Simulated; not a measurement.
Results of r²SCAN+rVV10 (plane waves, PAW) for zinc-blende AlP.

Numerical settings: plane-wave cutoff 600 eV, 12×12×12 k mesh, finite displacements, scalar-relativistic PAW data made under PBE.

Computed at the level's own relaxed cell.

**Question.** Predict the zone-centre TO phonon frequency.

**Answer.** 
zone-centre TO phonon frequency: 442 cm⁻¹
